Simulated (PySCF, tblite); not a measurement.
# C3H5F: deprotonation, NMR shifts, part 3 of 3

tblite 0.8.0 and PySCF 2.14.0. Atoms count from 0. Earlier steps stand in the parts before.

## (23) Single point (C₃H₄F−, [CH-]=CCF, multiplicity 1): wB97X-D3(BJ)/ma-def2-TZVP

Geometry: PBE0-D3(BJ)/ma-def2-SVP.

What the job is given:

```
{"job": {"kind": "sp", "xc": "wB97X", "basis": "ma-def2-TZVP", "d3": "d3bj", "grid": 2}, "charge": -1, "multiplicity": 1}
C      1.383049     0.280978     0.419908
C      0.386954    -0.152285    -0.381132
C     -1.094337    -0.061808    -0.123078
F     -1.461960     0.477774     1.101289
H      2.351875     0.051744    -0.088732
H      0.520979    -0.649734    -1.381873
H     -1.593350     0.559141    -0.898966
H     -1.563696    -1.068244    -0.173603
```

Output:

```text
coarse grid: 6824 points
cycle   1  E = -216.5137705442  dE =  3.338e-01  |g| = 6.855e-01  |ddm| = 2.071e+00
cycle   2  E = -216.5189241877  dE = -5.154e-03  |g| = 7.687e-01  |ddm| = 3.756e+00
cycle   3  E = -216.6349028770  dE = -1.160e-01  |g| = 5.935e-02  |ddm| = 2.306e+00
cycle   4  E = -216.6358140112  dE = -9.111e-04  |g| = 3.481e-02  |ddm| = 3.060e-01
cycle   5  E = -216.6361559553  dE = -3.419e-04  |g| = 7.173e-03  |ddm| = 1.884e-01
cycle   6  E = -216.6361982080  dE = -4.225e-05  |g| = 2.498e-03  |ddm| = 6.970e-02
cycle   7  E = -216.6362053252  dE = -7.117e-06  |g| = 1.722e-03  |ddm| = 2.308e-02
final grid: 66720 points
cycle   8  E = -216.6311476815  dE = -3.762e-05  |g| = 4.571e-03  |ddm| = 4.089e-02
cycle   9  E = -216.6311486759  dE = -9.943e-07  |g| = 4.280e-03  |ddm| = 1.963e-02
cycle  10  E = -216.6311512835  dE = -2.608e-06  |g| = 4.306e-04  |ddm| = 5.592e-03
cycle  11  E = -216.6311513771  dE = -9.357e-08  |g| = 2.121e-04  |ddm| = 7.592e-03
cycle  12  E = -216.6311514057  dE = -2.858e-08  |g| = 8.112e-05  |ddm| = 4.276e-03
cycle  13  E = -216.6311514149  dE = -9.181e-09  |g| = 3.579e-05  |ddm| = 3.750e-03
converged SCF energy = -216.6311514149
```

It took 3.6 s on 1 thread of Arm Neoverse V2, shared host; peak memory 0.59 GiB.

## (24) Single point (C₃H₄F radical): wB97X-D3(BJ)/ma-def2-TZVP

Geometry: PBE0-D3(BJ)/ma-def2-SVP, that of another charge or spin state.

Settings changed since step 23:

```diff
@@ -1,2 +1,2 @@
-{"job": {"kind": "sp", "xc": "wB97X", "basis": "ma-def2-TZVP", "d3": "d3bj", "grid": 2}, "charge": -1, "multiplicity": 1}
+{"job": {"kind": "sp", "xc": "wB97X", "basis": "ma-def2-TZVP", "d3": "d3bj", "grid": 2}, "charge": 0, "multiplicity": 2}
 C      1.383049     0.280978     0.419908
```

Output:

```text
final grid: 66720 points
cycle   1  E = -216.5388522879  dE = -3.468e-02  |g| = 2.755e-01  |ddm| = 1.122e+00
cycle   2  E = -216.5464872141  dE = -7.635e-03  |g| = 2.409e-01  |ddm| = 3.482e-01
cycle   3  E = -216.5762172724  dE = -2.973e-02  |g| = 3.208e-02  |ddm| = 2.189e-01
cycle   4  E = -216.5768227211  dE = -6.054e-04  |g| = 1.022e-02  |ddm| = 3.859e-02
cycle   5  E = -216.5770057307  dE = -1.830e-04  |g| = 6.301e-03  |ddm| = 3.137e-02
cycle   6  E = -216.5770739708  dE = -6.824e-05  |g| = 3.456e-03  |ddm| = 1.311e-02
cycle   7  E = -216.5771265707  dE = -5.260e-05  |g| = 1.939e-03  |ddm| = 1.115e-02
cycle   8  E = -216.5771497681  dE = -2.320e-05  |g| = 9.838e-04  |ddm| = 7.899e-03
cycle   9  E = -216.5771558377  dE = -6.070e-06  |g| = 4.666e-04  |ddm| = 4.498e-03
cycle  10  E = -216.5771566581  dE = -8.204e-07  |g| = 2.097e-04  |ddm| = 1.543e-03
cycle  11  E = -216.5771568119  dE = -1.538e-07  |g| = 7.121e-05  |ddm| = 8.499e-04
cycle  12  E = -216.5771568244  dE = -1.244e-08  |g| = 3.717e-05  |ddm| = 2.443e-04
cycle  13  E = -216.5771568262  dE = -1.773e-09  |g| = 1.936e-05  |ddm| = 5.265e-05
converged SCF energy = -216.5771568262
```

It took 8.4 s on 1 thread of Arm Neoverse V2, shared host; peak memory 0.61 GiB.

## (25) Single point (C3H4F−, [CH-]=CCF, multiplicity 1): wB97X-D3(BJ)/ma-def2-TZVP in acetone

Geometry: PBE0-D3(BJ)/ma-def2-SVP.

Settings changed since step 24:

```diff
@@ -1,2 +1,2 @@
-{"job": {"kind": "sp", "xc": "wB97X", "basis": "ma-def2-TZVP", "d3": "d3bj", "grid": 2}, "charge": 0, "multiplicity": 2}
+{"job": {"kind": "sp", "xc": "wB97X", "basis": "ma-def2-TZVP", "d3": "d3bj", "grid": 2, "solvent": "acetone"}, "charge": -1, "multiplicity": 1}
 C      1.383049     0.280978     0.419908
```

Output:

```text
final grid: 66720 points
cycle   1  E = -216.7324794412  dE = -5.073e-03  |g| = 5.035e-02  |ddm| = 1.236e+00
cycle   2  E = -216.7332465537  dE = -7.671e-04  |g| = 3.886e-02  |ddm| = 2.621e-01
cycle   3  E = -216.7336708884  dE = -4.243e-04  |g| = 9.617e-03  |ddm| = 1.099e-01
cycle   4  E = -216.7337502681  dE = -7.938e-05  |g| = 4.649e-03  |ddm| = 9.652e-02
cycle   5  E = -216.7337644441  dE = -1.418e-05  |g| = 1.426e-03  |ddm| = 3.479e-02
cycle   6  E = -216.7337658040  dE = -1.360e-06  |g| = 6.649e-04  |ddm| = 7.448e-03
cycle   7  E = -216.7337661189  dE = -3.149e-07  |g| = 1.913e-04  |ddm| = 4.011e-03
cycle   8  E = -216.7337661537  dE = -3.483e-08  |g| = 4.445e-05  |ddm| = 1.809e-03
cycle   9  E = -216.7337661558  dE = -2.070e-09  |g| = 1.867e-05  |ddm| = 6.525e-04
converged SCF energy = -216.7337661558
```

It took 3.9 s on 1 thread of Arm Neoverse V2, shared host; peak memory 0.61 GiB.

## (26) Single point (C₃H₄F−, [CH-]=CCF, multiplicity 1): wB97X-D3(BJ)/ma-def2-TZVP in 1,4-dioxane

Geometry: PBE0-D3(BJ)/ma-def2-SVP.

Settings changed since step 25:

```diff
@@ -1,2 +1,2 @@
-{"job": {"kind": "sp", "xc": "wB97X", "basis": "ma-def2-TZVP", "d3": "d3bj", "grid": 2, "solvent": "acetone"}, "charge": -1, "multiplicity": 1}
+{"job": {"kind": "sp", "xc": "wB97X", "basis": "ma-def2-TZVP", "d3": "d3bj", "grid": 2, "solvent": "1,4-dioxane"}, "charge": -1, "multiplicity": 1}
 C      1.383049     0.280978     0.419908
```

Output:

```text
final grid: 66720 points
cycle   1  E = -216.6863645327  dE = -1.184e-03  |g| = 2.713e-02  |ddm| = 7.637e-01
cycle   2  E = -216.6864891893  dE = -1.247e-04  |g| = 2.285e-02  |ddm| = 1.136e-01
cycle   3  E = -216.6866229004  dE = -1.337e-04  |g| = 3.776e-03  |ddm| = 6.701e-02
cycle   4  E = -216.6866305590  dE = -7.659e-06  |g| = 1.896e-03  |ddm| = 3.112e-02
cycle   5  E = -216.6866323693  dE = -1.810e-06  |g| = 4.795e-04  |ddm| = 1.309e-02
cycle   6  E = -216.6866324738  dE = -1.045e-07  |g| = 2.116e-04  |ddm| = 2.266e-03
cycle   7  E = -216.6866324981  dE = -2.432e-08  |g| = 6.080e-05  |ddm| = 1.722e-03
cycle   8  E = -216.6866325024  dE = -4.246e-09  |g| = 1.577e-05  |ddm| = 1.237e-03
converged SCF energy = -216.6866325024
```

Wall time 3.6 s (1 thread of Arm Neoverse V2, shared host); peak memory 0.61 GiB.

## (27) Deprotonation: wB97X-D3(BJ)/ma-def2-TZVP

This step combines the energies above: geometries from PBE0-D3(BJ)/ma-def2-SVP, zero-point and thermal terms from PBE0-D3(BJ)/ma-def2-SVP.

What the job is given:

```
{"job": {"kind": "ac", "geom": {"xc": "PBE0", "basis": "ma-def2-SVP", "d3": "d3bj", "grid": 1}, "hess": 1, "level": {"xc": "wB97X", "basis": "ma-def2-TZVP", "d3": "d3bj", "solvents": ["acetone", "1,4-dioxane"]}}, "charge": 0, "multiplicity": 1}
C      1.305112     0.336911     0.342542
C      0.330386    -0.068993    -0.470745
C     -1.100453    -0.221095    -0.081604
F     -1.315841     0.106590     1.237023
H      1.100033     0.592405     1.385275
H      2.334935     0.425094    -0.011317
H      0.547265    -0.322923    -1.515741
H     -1.742607     0.427964    -0.704461
H     -1.434193    -1.263789    -0.233281
```

Output (the driver's rows laid out field by field):

```text
deprotonation site by site, wB97X-D3(BJ)/ma-def2-TZVP // PBE0-D3(BJ)/ma-def2-SVP

row 1
  formula                 C3H4F
  charge                  -1
  multiplicity            1
  smiles                  [CH2-]/C=C\F
  kept                    yes
  pieces                  1
  point_group             C1
  atom                    2
  element                 C
  electronic              1661.88
  enthalpy                1626.4
  free_energy             1592.44
  solution                acetone 1367.93, 1,4-dioxane 1465.69
  vertical_detachment_ev  0.6
  share_gas               1.0
  share_solution          acetone 1.0, 1,4-dioxane 1.0

row 2
  formula                 C3H4F
  charge                  -1
  multiplicity            1
  smiles                  [CH-]=CCF
  kept                    yes
  pieces                  1
  point_group             C1
  atom                    0
  element                 C
  electronic              1739.78
  enthalpy                1705.37
  free_energy             1670.8
  solution                acetone 1414.66, 1,4-dioxane 1531.17
  vertical_detachment_ev  1.469
  share_gas               1.87e-14
  share_solution          acetone 6.505e-09, 1,4-dioxane 3.376e-12
```

It took 5.7 min on 1 thread of Arm Neoverse V2, shared host; peak memory 0.61 GiB.

Energy needed to remove a proton (kJ/mol, gas phase, 298 K for the thermal columns):

```
site       product  electronic  enthalpy  free energy
  C2  [CH2-]/C=C\F      1661.9    1626.4       1592.4
  C0     [CH-]=CCF      1739.8    1705.4       1670.8
```

Free energies in a continuum (kJ/mol, same sign; the bare proton is left unsolvated, so these are no solution acidities or basicities): 1,4-dioxane: C2 1465.7, C0 1531.2; acetone: C2 1367.9, C0 1414.7.

## (28) NMR shifts: GIAO PBE0/pcSseg-1

What the job is given:

```
{"job": {"kind": "nmr", "xc": "PBE0", "basis": "pcSseg-1", "pop": false}, "charge": 0, "multiplicity": 1}
C      1.305112     0.336911     0.342542
C      0.330386    -0.068993    -0.470745
C     -1.100453    -0.221095    -0.081604
F     -1.315841     0.106590     1.237023
H      1.100033     0.592405     1.385275
H      2.334935     0.425094    -0.011317
H      0.547265    -0.322923    -1.515741
H     -1.742607     0.427964    -0.704461
H     -1.434193    -1.263789    -0.233281
```

Level: GIAO PBE0/pcSseg-1 NMR shielding, non-relativistic, gas phase.

Output:

```text
coarse grid: 7448 points
cycle   1  E = -216.7984134994  dE =  2.972e-01  |g| = 4.762e-01  |ddm| = 2.461e+00
cycle   2  E = -216.7689091897  dE =  2.950e-02  |g| = 6.551e-01  |ddm| = 7.754e-01
cycle   3  E = -216.8402440745  dE = -7.133e-02  |g| = 7.009e-02  |ddm| = 4.628e-01
cycle   4  E = -216.8411480899  dE = -9.040e-04  |g| = 3.219e-02  |ddm| = 6.977e-02
cycle   5  E = -216.8413921962  dE = -2.441e-04  |g| = 8.678e-03  |ddm| = 2.677e-02
cycle   6  E = -216.8414084884  dE = -1.629e-05  |g| = 2.455e-03  |ddm| = 7.368e-03
cycle   7  E = -216.8414098918  dE = -1.403e-06  |g| = 1.979e-04  |ddm| = 1.926e-03
final grid: 72088 points
cycle   8  E = -216.8727398392  dE = -2.177e-05  |g| = 6.060e-03  |ddm| = 1.526e-02
cycle   9  E = -216.8727368381  dE =  3.001e-06  |g| = 7.521e-03  |ddm| = 9.322e-03
cycle  10  E = -216.8727485018  dE = -1.166e-05  |g| = 9.830e-04  |ddm| = 4.950e-03
cycle  11  E = -216.8727486684  dE = -1.666e-07  |g| = 2.151e-04  |ddm| = 7.953e-04
cycle  12  E = -216.8727486769  dE = -8.540e-09  |g| = 9.963e-05  |ddm| = 2.065e-04
cycle  13  E = -216.8727486793  dE = -2.348e-09  |g| = 1.413e-05  |ddm| = 7.831e-05
cycle  14  E = -216.8727486793  dE = -4.326e-11  |g| = 2.063e-06  |ddm| = 1.239e-05
converged SCF energy = -216.8727486793

GIAO shielding tensors (ppm)
atom      isotropic    diamagn.    paramagn.     s11        s22        s33       span
  0 C       63.824     253.704    -189.880    -54.180     68.429    177.223    231.403
  1 C       42.167     258.900    -216.733    -78.196     58.625    146.072    224.268
  2 C       99.654     240.498    -140.844     72.605     78.061    148.296     75.690
  3 F      430.280     473.338     -43.058    399.827    439.945    451.068     51.241
  4 H       25.417      30.393      -4.977     22.589     24.311     29.350      6.761
  5 H       25.714      29.271      -3.557     22.952     25.283     28.906      5.954
  6 H       25.388      30.992      -5.604     24.244     24.590     27.329      3.085
  7 H       26.267      27.648      -1.381     22.419     25.865     30.516      8.096
  8 H       26.268      27.654      -1.386     22.415     25.868     30.520      8.105
```

Wall time 2.9 s (1 thread of Arm Neoverse V2, shared host).

No reference compound was run at this level, so shieldings alone are listed. Atoms listed in one row are averaged.

```
 atoms                                 environment  σ (ppm)
    C1                                   alkene CH     42.2
    C0                        terminal =CH2 carbon     63.8
    C2                 allylic sp3 CH2 bonded to F     99.7
    H6                    hydrogen on an alkene CH    25.39
    H4          hydrogen on a terminal =CH2 carbon    25.42
    H5          hydrogen on a terminal =CH2 carbon    25.71
H7, H8  hydrogen on an allylic sp3 CH2 bonded to F    26.27
    F3                   fluorine on an sp3 carbon    430.3
```

## (29) NMR shifts (C₃H₄F−, [CH2-]/C=C\F, multiplicity 1): GIAO PBE0/pcSseg-1

What the job is given:

```
{"job": {"kind": "nmr", "xc": "PBE0", "basis": "pcSseg-1", "pop": false}, "charge": -1, "multiplicity": 1}
C      1.420301     0.296405     0.407021
C      0.349611    -0.270399    -0.285920
C     -1.020833    -0.190455    -0.130722
F     -1.543899     0.444638     0.999389
H      1.266312     0.937431     1.280093
H      2.445868     0.150803     0.056037
H      0.606854    -0.891830    -1.159811
H     -1.735022    -0.901521    -0.554090
```

With the program's defaults for keys left out, this is: GIAO PBE0/pcSseg-1 NMR shielding, non-relativistic, gas phase.

Output:

```text
coarse grid: 6824 points
cycle   1  E = -216.1117591507  dE =  3.167e-01  |g| = 6.123e-01  |ddm| = 2.486e+00
cycle   2  E = -216.0622787549  dE =  4.948e-02  |g| = 7.912e-01  |ddm| = 1.495e+00
cycle   3  E = -216.2015966411  dE = -1.393e-01  |g| = 1.212e-01  |ddm| = 8.773e-01
cycle   4  E = -216.2053881290  dE = -3.791e-03  |g| = 4.120e-02  |ddm| = 1.833e-01
cycle   5  E = -216.2058221386  dE = -4.340e-04  |g| = 9.317e-03  |ddm| = 4.715e-02
cycle   6  E = -216.2058340565  dE = -1.192e-05  |g| = 4.161e-03  |ddm| = 1.085e-02
cycle   7  E = -216.2058375635  dE = -3.507e-06  |g| = 3.840e-04  |ddm| = 3.889e-03
final grid: 66720 points
cycle   8  E = -216.2372593877  dE = -1.534e-05  |g| = 6.700e-03  |ddm| = 1.635e-02
cycle   9  E = -216.2372526895  dE =  6.698e-06  |g| = 9.069e-03  |ddm| = 1.378e-02
cycle  10  E = -216.2372701447  dE = -1.746e-05  |g| = 9.223e-04  |ddm| = 7.352e-03
cycle  11  E = -216.2372702992  dE = -1.545e-07  |g| = 1.262e-04  |ddm| = 9.167e-04
cycle  12  E = -216.2372703020  dE = -2.809e-09  |g| = 2.046e-05  |ddm| = 1.144e-04
cycle  13  E = -216.2372703020  dE = -4.297e-11  |g| = 1.533e-05  |ddm| = 4.082e-05
converged SCF energy = -216.2372703020

GIAO shielding tensors (ppm)
atom      isotropic    diamagn.    paramagn.     s11        s22        s33       span
  0 C      152.839     251.074     -98.236    100.402    167.404    190.709     90.307
  1 C       54.342     253.882    -199.540    -73.921     91.893    145.055    218.976
  2 C       61.124     247.463    -186.340    -12.443     71.627    124.186    136.629
  3 F      406.112     476.500     -70.388    363.179    397.023    458.133     94.954
  4 H       29.785      32.205      -2.419     25.944     29.444     33.969      8.025
  5 H       30.047      31.506      -1.459     27.630     27.789     34.723      7.093
  6 H       26.805      31.709      -4.905     25.549     26.040     28.825      3.276
  7 H       25.430      31.174      -5.743     22.972     23.614     29.704      6.732
```

Run time: 2.4 s. Hardware: 1 thread of Arm Neoverse V2, shared host.

No reference compound was run at this level, so shieldings alone are listed. Atoms listed in one row are averaged.

```
 atoms                     environment  σ (ppm)
    C1                       alkene CH     54.3
    C2                       alkene CH     61.1
    C0                carbanion centre    152.8
    H7        hydrogen on an alkene CH    25.43
    H6        hydrogen on an alkene CH    26.80
H4, H5  hydrogen on a carbanion centre    29.92
    F3                vinylic fluorine    406.1
```

## (30) NMR shifts (C₃H₄F−, [CH-]=CCF, multiplicity 1): GIAO PBE0/pcSseg-1

What the job is given:

```
{"job": {"kind": "nmr", "xc": "PBE0", "basis": "pcSseg-1", "pop": false}, "charge": -1, "multiplicity": 1}
C      1.383049     0.280978     0.419908
C      0.386954    -0.152285    -0.381132
C     -1.094337    -0.061808    -0.123078
F     -1.461960     0.477774     1.101289
H      2.351875     0.051744    -0.088732
H      0.520979    -0.649734    -1.381873
H     -1.593350     0.559141    -0.898966
H     -1.563696    -1.068244    -0.173603
```

Level: GIAO PBE0/pcSseg-1 NMR shielding, non-relativistic, gas phase.

Output:

```text
coarse grid: 6824 points
cycle   1  E = -216.0489297652  dE =  3.043e-01  |g| = 6.786e-01  |ddm| = 2.424e+00
cycle   2  E = -215.7403757327  dE =  3.086e-01  |g| = 1.192e+00  |ddm| = 5.410e+00
cycle   3  E = -216.1579169386  dE = -4.175e-01  |g| = 2.125e-01  |ddm| = 4.898e+00
cycle   4  E = -216.1690327424  dE = -1.112e-02  |g| = 9.704e-02  |ddm| = 3.532e-01
cycle   5  E = -216.1712433922  dE = -2.211e-03  |g| = 1.371e-02  |ddm| = 9.608e-02
cycle   6  E = -216.1712921144  dE = -4.872e-05  |g| = 5.903e-03  |ddm| = 3.519e-02
cycle   7  E = -216.1712995889  dE = -7.474e-06  |g| = 1.566e-03  |ddm| = 8.625e-03
final grid: 66720 points
cycle   8  E = -216.2026368816  dE = -1.621e-05  |g| = 5.464e-03  |ddm| = 1.703e-02
cycle   9  E = -216.2026312343  dE =  5.647e-06  |g| = 7.569e-03  |ddm| = 1.349e-02
cycle  10  E = -216.2026443205  dE = -1.309e-05  |g| = 1.019e-03  |ddm| = 6.837e-03
cycle  11  E = -216.2026445617  dE = -2.412e-07  |g| = 2.298e-04  |ddm| = 1.518e-03
cycle  12  E = -216.2026445747  dE = -1.292e-08  |g| = 8.594e-05  |ddm| = 4.330e-04
cycle  13  E = -216.2026445760  dE = -1.370e-09  |g| = 2.023e-05  |ddm| = 9.236e-05
cycle  14  E = -216.2026445761  dE = -9.402e-11  |g| = 3.013e-06  |ddm| = 3.910e-05
converged SCF energy = -216.2026445761

GIAO shielding tensors (ppm)
atom      isotropic    diamagn.    paramagn.     s11        s22        s33       span
  0 C      -52.021     250.991    -303.012   -328.392     -7.634    179.963    508.355
  1 C       63.617     256.495    -192.879    -56.587    107.042    140.395    196.982
  2 C       91.724     239.662    -147.938     60.895     71.971    142.306     81.411
  3 F      424.990     473.638     -48.648    388.719    436.419    449.833     61.114
  4 H       21.789      31.282      -9.493      8.081     26.211     31.075     22.995
  5 H       23.145      31.071      -7.925     19.769     20.120     29.548      9.779
  6 H       26.544      28.932      -2.387     23.553     26.105     29.975      6.422
  7 H       26.600      29.010      -2.410     23.647     26.009     30.143      6.496
```

Run time: 2.5 s. Hardware: 1 thread of Arm Neoverse V2, shared host.

No reference compound was run at this level, so shieldings alone are listed. Atoms listed in one row are averaged.

```
 atoms                                 environment  σ (ppm)
    C0                            carbanion centre    -52.0
    C1                                   alkene CH     63.6
    C2                 allylic sp3 CH2 bonded to F     91.7
    H4              hydrogen on a carbanion centre    21.79
    H5                    hydrogen on an alkene CH    23.15
H6, H7  hydrogen on an allylic sp3 CH2 bonded to F    26.57
    F3                   fluorine on an sp3 carbon    425.0
```

## (31) Spectra of the species

What the job is given:

```
{"job": {"kind": "ac", "geom": {"xc": "PBE0", "basis": "ma-def2-SVP", "d3": "d3bj", "grid": 1}, "hess": 1, "level": {"xc": "wB97X", "basis": "ma-def2-TZVP", "d3": "d3bj", "solvents": ["acetone", "1,4-dioxane"]}, "spectra": true}, "charge": 0, "multiplicity": 1}
C      1.305112     0.336911     0.342542
C      0.330386    -0.068993    -0.470745
C     -1.100453    -0.221095    -0.081604
F     -1.315841     0.106590     1.237023
H      1.100033     0.592405     1.385275
H      2.334935     0.425094    -0.011317
H      0.547265    -0.322923    -1.515741
H     -1.742607     0.427964    -0.704461
H     -1.434193    -1.263789    -0.233281
```

Output:

```text
nmr C=CCF +0: GIAO PBE0/pcSseg-1 NMR shielding, non-relativistic, gas phase
nmr [CH2-]/C=C\F -1: GIAO PBE0/pcSseg-1 NMR shielding, non-relativistic, gas phase
nmr [CH-]=CCF -1: GIAO PBE0/pcSseg-1 NMR shielding, non-relativistic, gas phase
```

Run time: 7.8 s. Hardware: 1 thread of Arm Neoverse V2, shared host.

This step only lists the spectra that were run on the species above.

## (32) Summary of results

This closing draws on all 3 parts.

| quantity | value |
| --- | --- |
| strongest single infrared mode (GFN2-xTB) | 993 cm⁻¹, 46 km/mol |
| zero-point energy (GFN2-xTB) | 44.2 kcal/mol |
| point group | Cs |
| rotational constants (main isotopes) | 17.44, 5.97, 4.58 GHz |
| surface potential, least and greatest | -0.99 V and 1.08 V |
| ΔH of deprotonation, C2 (wB97X-D3(BJ)/ma-def2-TZVP) | 1626.4 kJ/mol |
| ΔH of deprotonation, C0 (wB97X-D3(BJ)/ma-def2-TZVP) | 1705.4 kJ/mol |
| shieldings of C, H, F (PBE0/pcSseg-1, a mean where the table joins atoms) | C1 42.2, C0 63.8, C2 99.7, H6 25.4, H4 25.4, H5 25.7, H7 26.3, F3 430.3 ppm |

What this shows: No mode is imaginary among the 21: a minimum at this level. The strongest single mode, at 993 cm⁻¹, has its largest shares on H5, F3, C2 and H4 (the list is cut at 4 atoms). Unscaled tight-binding wavenumbers are off by several per cent, some by more. Its intensities can rank the bands wrongly. Over 2 steps the energy fell by 0.029 eV; of the close pairs, C0–H5 changed most, 1.076 to 1.092 Å (PBE0/ma-def2-SVP). At wB97X-D3(BJ)/ma-def2-TZVP the ΔH of deprotonation runs from 1626.4 kJ/mol (C2) to 1705.4 kJ/mol (C0).

The anion's highest level is positive in at least one run, so there the basis alone may hold the extra electron.
